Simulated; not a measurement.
Program: an electronic-structure code.

Input:

```yaml
crystal:
  periodic: [false, false, false]
  atoms:
    - { symbol: B, position_ang: [-0.939991, -1.09119, 0.123709] }
    - { symbol: C, position_ang: [-0.078717, -0.028915, -0.002837] }
    - { symbol: Si, position_ang: [0.578648, 1.515913, -0.256007] }
    - { symbol: H, position_ang: [-1.641602, -2.041357, 0.244834] }
    - { symbol: H, position_ang: [2.081672, 1.645539, -0.109699] }
magnetization:
  spin_polarized: true
  initial_magnetization: 1
basis:
  gaussian: { orbitals: def2-SVP }
hamiltonian:
  xc: pbe0
  dispersion: d4
md:
  timestep: 0.5
  n_steps: 25
  ensemble: nve_milne
  temperature: 30000.0
  initial_velocities: maxwell_boltzmann
  seed: 501889
```

Launched with:

```bash
$ dft run input.yaml --threads 2 --pin off --max-ram 3072MiB --backend cpu --events-out ev --progress --plain --runs-dir out
```

**Question.** What happens when this is run, and what is wrong with the input?

**Answer.** The starting temperature is far beyond what bonds survive. The program accepted the input, but its numbers aren't properties of this system. The run went to its last step.

```
md step     0: t =     0.00 fs  T = 30000.0 K  F+E_penalty+E_count = -9609.82233323 eV  E_kin = 11.633400 eV  conserved = -9598.18893333 eV  (48 SCF iters)
[... lines left out ...]
Total energy: -9601.03199632 eV, -352.8314180516 hartree
Atom 0 at    -1.318023    -1.613538     0.195640 Å, force     1.979336     2.836586    -0.401043 eV/Å
Atom 1 at     0.149362     0.069305     0.458704 Å, force    -0.729167     0.175906    -2.168969 eV/Å
Atom 2 at     0.668411     1.636884    -0.357262 Å, force    -1.012450    -1.819499     0.635457 eV/Å
Atom 3 at    -2.279467    -1.877958    -1.926805 Å, force     0.370296     0.093766     0.806554 eV/Å
Atom 4 at     1.554935     2.543057    -1.387856 Å, force    -0.608015    -1.286758     1.128000 eV/Å
Dipole moment:     0.015736     0.108481    -0.270463 e Å
```

The PBE0-D4/def2-SVP dynamics run behind this (5 atoms in its input) took 64 s (wall time) on 2 threads of Arm Neoverse N1, with a peak memory of 0.13 GiB. The host was shared, and the program was a development build.
